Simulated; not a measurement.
**Y-Sn(N(CH3)2)3: computed trends**

13 gas-phase species were relaxed and their properties computed with PBE0-D3(BJ)/def2-SVP. The same level gave the geometry.

Orbital energies are measured against the vacuum level. The ionisation energy is E(N − 1) − E(N) at the parent's geometry. In the def2 sets, heavy atoms carry core potentials.

A: `C[N](C)[Sn]([N](C)C)[N](C)C` (28 atoms, charge 0, multiplicity 2)
B: `C[N](C)[Sn]([CH3])([N](C)C)[N](C)C` (32 atoms, charge 0, multiplicity 1)
C: `C[CH2][Sn]([N](C)C)([N](C)C)[N](C)C` (35 atoms, charge 0, multiplicity 1)
D: `C[CH](C)[Sn]([N](C)C)([N](C)C)[N](C)C` (38 atoms, charge 0, multiplicity 1)
E: `CCC[CH2][Sn]([N](C)C)([N](C)C)[N](C)C` (41 atoms, charge 0, multiplicity 1)
F: `C[N](C)[Sn]([N](C)C)([N](C)C)[C](C)(C)C` (41 atoms, charge 0, multiplicity 1)
G: `C=[CH][Sn]([N](C)C)([N](C)C)[N](C)C` (33 atoms, charge 0, multiplicity 1)
H: `C=C[CH2][Sn]([N](C)C)([N](C)C)[N](C)C` (36 atoms, charge 0, multiplicity 1)
I: `C[N](C)[Sn]([CH2]c1ccccc1)([N](C)C)[N](C)C` (42 atoms, charge 0, multiplicity 1)
J: `C[N](C)[Sn]([c]1ccccc1)([N](C)C)[N](C)C` (39 atoms, charge 0, multiplicity 1)
K: `C[N](C)[Sn]([N](C)C)([N](C)C)[C](F)(F)F` (32 atoms, charge 0, multiplicity 1)
L: `C[N](C)[Sn]([CH2]C(F)(F)F)([N](C)C)[N](C)C` (35 atoms, charge 0, multiplicity 1)
M: `C=CC[CH2][Sn]([N](C)C)([N](C)C)[N](C)C` (39 atoms, charge 0, multiplicity 1)

| species | HOMO (eV) | LUMO (eV) | HOMO–LUMO gap (eV) | vertical ionisation energy (Delta-SCF) (eV) | hole reorganisation energy (four-point) (eV) |
|---|---|---|---|---|---|
| A | – | – | – | – | – |
| B | -5.61 | 0.51 | 6.12 | 7.09 | 0.982 |
| C | -5.58 | 0.51 | 6.09 | 7.04 | 1.001 |
| D | -5.46 | 0.47 | 5.93 | 6.91 | 0.857 |
| E | -5.57 | 0.52 | 6.10 | 7.01 | 1.018 |
| F | -5.55 | 0.39 | 5.94 | 6.96 | 0.928 |
| G | -5.54 | -0.48 | 5.06 | 7.02 | 0.902 |
| H | -5.53 | -0.08 | 5.45 | 6.96 | 0.949 |
| I | -5.55 | -0.37 | 5.18 | 6.94 | 1.126 |
| J | -5.55 | -0.60 | 4.95 | 6.98 | 0.961 |
| K | -5.88 | -0.07 | 5.81 | 7.38 | 0.867 |
| L | -5.74 | 0.22 | 5.96 | 7.22 | 1.105 |
| M | -5.63 | 0.11 | 5.74 | 7.06 | 1.009 |

The HOMO runs from -5.88 eV (K) to -5.46 eV (D), a spread of 0.42 eV. The LUMO runs from -0.60 eV (J) to 0.52 eV (E), a spread of 1.12 eV. The HOMO–LUMO gap runs from 4.95 eV (J) to 6.12 eV (B), a spread of 1.17 eV. The vertical ionisation energy (Delta-SCF) runs from 6.91 eV (D) to 7.38 eV (K), a spread of 0.47 eV. The hole reorganisation energy (four-point) runs from 0.857 eV (D) to 1.126 eV (I), a spread of 0.269 eV. The vertical ionisation energy (Delta-SCF) plus ε(HOMO) averages 1.45 eV, a measure of how far orbital energies of this functional are from removal energies.

PBE-D3(BJ)/def2-SVP // PBE0-D3(BJ)/def2-SVP minus the first level at the same geometries, species by species (eV):

```
species  HOMO–LUMO gap  vertical ionisation energy (Delta-SCF)
-------  -------------  --------------------------------------
A                    –                                       –
B                -2.33                                   -0.55
C                -2.32                                   -0.55
D                -2.31                                   -0.52
E                -2.32                                   -0.55
F                -2.31                                   -0.55
G                -2.25                                   -0.51
H                -2.28                                   -0.53
I                -2.18                                   -0.53
J                -2.15                                   -0.52
K                -2.32                                   -0.57
L                -2.34                                   -0.55
M                -2.32                                   -0.55
```

The mean shift of the HOMO–LUMO gap is -2.29 eV. The mean shift of the vertical ionisation energy (Delta-SCF) is -0.54 eV. Orbital gaps move far more with the share of exact exchange than differences of total energies do.

Derived quantity: electronic energy of homolysis of the metal–ligand bond (relaxed doublet parts, no counterpoise, zero-point or spin–orbit term), in kcal/mol. Level 1: PBE0-D3(BJ)/def2-SVP. Level 2: CAM-B3LYP-D3(BJ)/def2-SVP // PBE0-D3(BJ)/def2-SVP. Level 3: PBE-D3(BJ)/def2-SVP // PBE0-D3(BJ)/def2-SVP.

```
case                  level 1  level 2  level 3
--------------------  -------  -------  -------
allyl                    43.2     44.8     35.9
tert-butyl               48.9     51.0     41.1
benzyl                   49.5     51.1     41.1
isopropyl                52.8     54.7     45.3
trifluoromethyl          55.5     59.4     49.2
ethyl                    56.2     58.3     48.7
n-butyl                  57.3     59.4     49.7
but-3-enyl               57.5     59.5     49.9
methyl                   61.0     63.1     53.9
2,2,2-trifluoroethyl     63.7     66.5     56.5
vinyl                    67.5     69.7     59.8
phenyl                   69.8     72.4     61.5
```

At level 1 the values run from 43.2 to 69.8 kcal/mol. Level 2 differs from level 1 by 2.3 kcal/mol on average, and the order of the cases changes. In def2-SVP the basis set superposition error makes bonds too strong.

Limits: lone species in the gas phase, one start for each with no search for lower structures at the DFT level, no frequency check at the DFT level, no zero-point, thermal or spin–orbit terms unless named.

Codes: unnamed code.
